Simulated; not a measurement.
Molecular dynamics of CHNS

input.yaml

```yaml
crystal:
  periodic: [false, false, false]
  atoms:
    - { symbol: "N", position_ang: [0.977726, -0.289106, 1.437408] }
    - { symbol: C, position_ang: [0.36054, -0.223868, 0.485939] }
    - { symbol: S, position_ang: [-0.483267, -0.426021, -0.936429] }
    - { symbol: H, position_ang: [-0.805903, 0.92038, -1.172239] }
magnetization:
  spin_polarized: true
basis:
  gaussian: { orbitals: def2-SVP }
hamiltonian:
  xc: pbe0
  dispersion: d4
md:
  timestep: 0.5
  n_steps: 166
  ensemble: nvt_langevin
  temperature: 400.0
  initial_velocities: maxwell_boltzmann
  seed: 4111
  friction: 0.001
```

Launched with:

```bash
$ dft run input.yaml --threads 1 --pin off --max-ram 2048MiB --backend cpu --events-out ev --progress --plain --runs-dir out
```

It goes on from the last frame of an earlier run, with new velocities.

Output, in part (one step line in 2, the closing report, with atoms numbered from 0):

```
md step     0: t =     0.00 fs  T =   300.0 K  F+E_penalty+E_count = -13365.38243373 eV  E_kin = 0.155112 eV  (29 SCF iters)
md step     2: t =     1.00 fs  T =   244.3 K  F+E_penalty+E_count = -13365.35126133 eV  E_kin = 0.126309 eV  (27 SCF iters)
md step     4: t =     2.00 fs  T =   252.5 K  F+E_penalty+E_count = -13365.35655376 eV  E_kin = 0.130570 eV  (28 SCF iters)
md step     6: t =     3.00 fs  T =   331.2 K  F+E_penalty+E_count = -13365.39946052 eV  E_kin = 0.171263 eV  (34 SCF iters)
md step     8: t =     4.00 fs  T =   424.3 K  F+E_penalty+E_count = -13365.44676231 eV  E_kin = 0.219400 eV  (34 SCF iters)
md step    10: t =     5.00 fs  T =   448.6 K  F+E_penalty+E_count = -13365.46242045 eV  E_kin = 0.231936 eV  (34 SCF iters)
md step    12: t =     6.00 fs  T =   395.6 K  F+E_penalty+E_count = -13365.43634635 eV  E_kin = 0.204552 eV  (34 SCF iters)
md step    14: t =     7.00 fs  T =   320.0 K  F+E_penalty+E_count = -13365.39193052 eV  E_kin = 0.165428 eV  (35 SCF iters)
md step    16: t =     8.00 fs  T =   273.8 K  F+E_penalty+E_count = -13365.36586809 eV  E_kin = 0.141581 eV  (29 SCF iters)
md step    18: t =     9.00 fs  T =   287.4 K  F+E_penalty+E_count = -13365.37085550 eV  E_kin = 0.148572 eV  (31 SCF iters)
md step    20: t =    10.00 fs  T =   330.0 K  F+E_penalty+E_count = -13365.38981268 eV  E_kin = 0.170646 eV  (35 SCF iters)
md step    22: t =    11.00 fs  T =   366.3 K  F+E_penalty+E_count = -13365.40713999 eV  E_kin = 0.189379 eV  (33 SCF iters)
md step    24: t =    12.00 fs  T =   381.1 K  F+E_penalty+E_count = -13365.41049241 eV  E_kin = 0.197039 eV  (34 SCF iters)
md step    26: t =    13.00 fs  T =   351.1 K  F+E_penalty+E_count = -13365.39752231 eV  E_kin = 0.181527 eV  (33 SCF iters)
md step    28: t =    14.00 fs  T =   301.6 K  F+E_penalty+E_count = -13365.37462959 eV  E_kin = 0.155927 eV  (29 SCF iters)
md step    30: t =    15.00 fs  T =   270.9 K  F+E_penalty+E_count = -13365.35398032 eV  E_kin = 0.140085 eV  (28 SCF iters)
md step    32: t =    16.00 fs  T =   253.8 K  F+E_penalty+E_count = -13365.34636144 eV  E_kin = 0.131212 eV  (27 SCF iters)
md step    34: t =    17.00 fs  T =   270.3 K  F+E_penalty+E_count = -13365.35528008 eV  E_kin = 0.139771 eV  (34 SCF iters)
md step    36: t =    18.00 fs  T =   289.2 K  F+E_penalty+E_count = -13365.36684392 eV  E_kin = 0.149511 eV  (34 SCF iters)
md step    38: t =    19.00 fs  T =   291.5 K  F+E_penalty+E_count = -13365.36945245 eV  E_kin = 0.150706 eV  (29 SCF iters)
md step    40: t =    20.00 fs  T =   288.4 K  F+E_penalty+E_count = -13365.36923855 eV  E_kin = 0.149130 eV  (33 SCF iters)
md step    42: t =    21.00 fs  T =   293.7 K  F+E_penalty+E_count = -13365.37200232 eV  E_kin = 0.151872 eV  (33 SCF iters)
md step    44: t =    22.00 fs  T =   292.9 K  F+E_penalty+E_count = -13365.37273495 eV  E_kin = 0.151450 eV  (35 SCF iters)
md step    46: t =    23.00 fs  T =   272.0 K  F+E_penalty+E_count = -13365.36549875 eV  E_kin = 0.140629 eV  (36 SCF iters)
md step    48: t =    24.00 fs  T =   260.3 K  F+E_penalty+E_count = -13365.35523642 eV  E_kin = 0.134590 eV  (37 SCF iters)
md step    50: t =    25.00 fs  T =   270.5 K  F+E_penalty+E_count = -13365.35446030 eV  E_kin = 0.139869 eV  (29 SCF iters)
md step    52: t =    26.00 fs  T =   294.2 K  F+E_penalty+E_count = -13365.37201792 eV  E_kin = 0.152104 eV  (29 SCF iters)
md step    54: t =    27.00 fs  T =   338.0 K  F+E_penalty+E_count = -13365.40338016 eV  E_kin = 0.174750 eV  (28 SCF iters)
md step    56: t =    28.00 fs  T =   393.2 K  F+E_penalty+E_count = -13365.43054489 eV  E_kin = 0.203284 eV  (29 SCF iters)
md step    58: t =    29.00 fs  T =   435.8 K  F+E_penalty+E_count = -13365.43800978 eV  E_kin = 0.225319 eV  (34 SCF iters)
md step    60: t =    30.00 fs  T =   380.3 K  F+E_penalty+E_count = -13365.41804567 eV  E_kin = 0.196629 eV  (33 SCF iters)
md step    62: t =    31.00 fs  T =   326.4 K  F+E_penalty+E_count = -13365.38405091 eV  E_kin = 0.168774 eV  (34 SCF iters)
md step    64: t =    32.00 fs  T =   300.1 K  F+E_penalty+E_count = -13365.36910499 eV  E_kin = 0.155160 eV  (28 SCF iters)
md step    66: t =    33.00 fs  T =   348.2 K  F+E_penalty+E_count = -13365.39391317 eV  E_kin = 0.180055 eV  (33 SCF iters)
md step    68: t =    34.00 fs  T =   409.0 K  F+E_penalty+E_count = -13365.43359719 eV  E_kin = 0.211444 eV  (33 SCF iters)
md step    70: t =    35.00 fs  T =   433.2 K  F+E_penalty+E_count = -13365.44732894 eV  E_kin = 0.223981 eV  (33 SCF iters)
md step    72: t =    36.00 fs  T =   380.4 K  F+E_penalty+E_count = -13365.41813077 eV  E_kin = 0.196662 eV  (34 SCF iters)
md step    74: t =    37.00 fs  T =   283.6 K  F+E_penalty+E_count = -13365.36803827 eV  E_kin = 0.146630 eV  (35 SCF iters)
md step    76: t =    38.00 fs  T =   211.2 K  F+E_penalty+E_count = -13365.33064295 eV  E_kin = 0.109182 eV  (27 SCF iters)
md step    78: t =    39.00 fs  T =   194.0 K  F+E_penalty+E_count = -13365.32722876 eV  E_kin = 0.100303 eV  (28 SCF iters)
md step    80: t =    40.00 fs  T =   250.9 K  F+E_penalty+E_count = -13365.35640922 eV  E_kin = 0.129726 eV  (29 SCF iters)
md step    82: t =    41.00 fs  T =   336.8 K  F+E_penalty+E_count = -13365.39861572 eV  E_kin = 0.174125 eV  (35 SCF iters)
md step    84: t =    42.00 fs  T =   371.7 K  F+E_penalty+E_count = -13365.41872181 eV  E_kin = 0.192166 eV  (34 SCF iters)
md step    86: t =    43.00 fs  T =   334.7 K  F+E_penalty+E_count = -13365.39646641 eV  E_kin = 0.173074 eV  (34 SCF iters)
md step    88: t =    44.00 fs  T =   264.7 K  F+E_penalty+E_count = -13365.34787468 eV  E_kin = 0.136861 eV  (34 SCF iters)
md step    90: t =    45.00 fs  T =   215.9 K  F+E_penalty+E_count = -13365.32122515 eV  E_kin = 0.111646 eV  (27 SCF iters)
md step    92: t =    46.00 fs  T =   233.6 K  F+E_penalty+E_count = -13365.34358805 eV  E_kin = 0.120755 eV  (27 SCF iters)
md step    94: t =    47.00 fs  T =   343.5 K  F+E_penalty+E_count = -13365.39236162 eV  E_kin = 0.177585 eV  (34 SCF iters)
md step    96: t =    48.00 fs  T =   384.7 K  F+E_penalty+E_count = -13365.42139358 eV  E_kin = 0.198927 eV  (33 SCF iters)
md step    98: t =    49.00 fs  T =   352.3 K  F+E_penalty+E_count = -13365.40991840 eV  E_kin = 0.182146 eV  (33 SCF iters)
md step   100: t =    50.00 fs  T =   282.7 K  F+E_penalty+E_count = -13365.37133603 eV  E_kin = 0.146189 eV  (35 SCF iters)
md step   102: t =    51.00 fs  T =   214.6 K  F+E_penalty+E_count = -13365.33550844 eV  E_kin = 0.110947 eV  (29 SCF iters)
md step   104: t =    52.00 fs  T =   199.6 K  F+E_penalty+E_count = -13365.32894032 eV  E_kin = 0.103194 eV  (29 SCF iters)
md step   106: t =    53.00 fs  T =   257.0 K  F+E_penalty+E_count = -13365.35539909 eV  E_kin = 0.132889 eV  (29 SCF iters)
md step   108: t =    54.00 fs  T =   331.2 K  F+E_penalty+E_count = -13365.39434450 eV  E_kin = 0.171226 eV  (35 SCF iters)
md step   110: t =    55.00 fs  T =   358.5 K  F+E_penalty+E_count = -13365.41422771 eV  E_kin = 0.185343 eV  (35 SCF iters)
md step   112: t =    56.00 fs  T =   324.6 K  F+E_penalty+E_count = -13365.39971357 eV  E_kin = 0.167853 eV  (34 SCF iters)
md step   114: t =    57.00 fs  T =   281.3 K  F+E_penalty+E_count = -13365.37057182 eV  E_kin = 0.145431 eV  (29 SCF iters)
md step   116: t =    58.00 fs  T =   264.3 K  F+E_penalty+E_count = -13365.35929752 eV  E_kin = 0.136643 eV  (29 SCF iters)
md step   118: t =    59.00 fs  T =   277.9 K  F+E_penalty+E_count = -13365.37111034 eV  E_kin = 0.143666 eV  (34 SCF iters)
md step   120: t =    60.00 fs  T =   289.1 K  F+E_penalty+E_count = -13365.38637183 eV  E_kin = 0.149485 eV  (34 SCF iters)
md step   122: t =    61.00 fs  T =   299.5 K  F+E_penalty+E_count = -13365.39168554 eV  E_kin = 0.154833 eV  (34 SCF iters)
md step   124: t =    62.00 fs  T =   296.7 K  F+E_penalty+E_count = -13365.38722820 eV  E_kin = 0.153391 eV  (34 SCF iters)
md step   126: t =    63.00 fs  T =   278.1 K  F+E_penalty+E_count = -13365.37877461 eV  E_kin = 0.143785 eV  (34 SCF iters)
md step   128: t =    64.00 fs  T =   259.6 K  F+E_penalty+E_count = -13365.37350218 eV  E_kin = 0.134200 eV  (35 SCF iters)
md step   130: t =    65.00 fs  T =   247.6 K  F+E_penalty+E_count = -13365.37564295 eV  E_kin = 0.128020 eV  (36 SCF iters)
md step   132: t =    66.00 fs  T =   253.7 K  F+E_penalty+E_count = -13365.38286599 eV  E_kin = 0.131196 eV  (30 SCF iters)
md step   134: t =    67.00 fs  T =   260.6 K  F+E_penalty+E_count = -13365.38593087 eV  E_kin = 0.134751 eV  (35 SCF iters)
md step   136: t =    68.00 fs  T =   251.8 K  F+E_penalty+E_count = -13365.37843297 eV  E_kin = 0.130203 eV  (35 SCF iters)
md step   138: t =    69.00 fs  T =   230.8 K  F+E_penalty+E_count = -13365.36891276 eV  E_kin = 0.119307 eV  (29 SCF iters)
md step   140: t =    70.00 fs  T =   244.0 K  F+E_penalty+E_count = -13365.37917756 eV  E_kin = 0.126156 eV  (29 SCF iters)
md step   142: t =    71.00 fs  T =   302.3 K  F+E_penalty+E_count = -13365.41229210 eV  E_kin = 0.156305 eV  (28 SCF iters)
md step   144: t =    72.00 fs  T =   347.4 K  F+E_penalty+E_count = -13365.43901477 eV  E_kin = 0.179618 eV  (34 SCF iters)
md step   146: t =    73.00 fs  T =   333.0 K  F+E_penalty+E_count = -13365.43345649 eV  E_kin = 0.172192 eV  (34 SCF iters)
md step   148: t =    74.00 fs  T =   294.3 K  F+E_penalty+E_count = -13365.40503299 eV  E_kin = 0.152188 eV  (34 SCF iters)
md step   150: t =    75.00 fs  T =   256.7 K  F+E_penalty+E_count = -13365.38206713 eV  E_kin = 0.132701 eV  (28 SCF iters)
md step   152: t =    76.00 fs  T =   268.6 K  F+E_penalty+E_count = -13365.38679423 eV  E_kin = 0.138857 eV  (27 SCF iters)
md step   154: t =    77.00 fs  T =   329.4 K  F+E_penalty+E_count = -13365.41829491 eV  E_kin = 0.170314 eV  (34 SCF iters)
md step   156: t =    78.00 fs  T =   386.1 K  F+E_penalty+E_count = -13365.45475963 eV  E_kin = 0.199637 eV  (35 SCF iters)
md step   158: t =    79.00 fs  T =   409.3 K  F+E_penalty+E_count = -13365.46943446 eV  E_kin = 0.211632 eV  (34 SCF iters)
md step   160: t =    80.00 fs  T =   358.6 K  F+E_penalty+E_count = -13365.44820509 eV  E_kin = 0.185420 eV  (35 SCF iters)
md step   162: t =    81.00 fs  T =   276.1 K  F+E_penalty+E_count = -13365.40265470 eV  E_kin = 0.142746 eV  (34 SCF iters)
md step   164: t =    82.00 fs  T =   210.8 K  F+E_penalty+E_count = -13365.36817133 eV  E_kin = 0.108990 eV  (28 SCF iters)
md step   166: t =    83.00 fs  T =   225.9 K  F+E_penalty+E_count = -13365.37715750 eV  E_kin = 0.116790 eV  (31 SCF iters)
Total energy: -13365.37717143 eV, -491.1685516721 hartree
Atom 0 at     0.866090    -0.782013     1.415650 Å, force    -1.161273     0.903030    -1.820479 eV/Å
Atom 1 at     0.320724    -0.426286     0.428698 Å, force     1.681741    -1.299810     2.719865 eV/Å
Atom 2 at    -0.437375    -0.190548    -1.028419 Å, force    -1.208881    -1.220717    -0.496248 eV/Å
Atom 3 at     0.114067     0.961722    -1.239884 Å, force     0.688413     1.617497    -0.403138 eV/Å
Dipole moment:    -0.202376     0.353573    -0.603183 e Å
```

All steps were run. The mean temperature of the second half is 27 % below the set value. A run of 0.083 ps of so small a system gives no equilibrium averages.

The same pairs are bonded in the first frame and the last. Pairs count as bonded within 1.25 times the sum of covalent radii (0.12 Å more for H–H).

Last frame:

```xyz
4
Properties=species:S:1:pos:R:3
N 0.866 -0.782 1.416
C 0.321 -0.426 0.429
S -0.437 -0.191 -1.028
H 0.114 0.962 -1.240
```

Run time: 3 min on 1 CPU thread of a shared host.
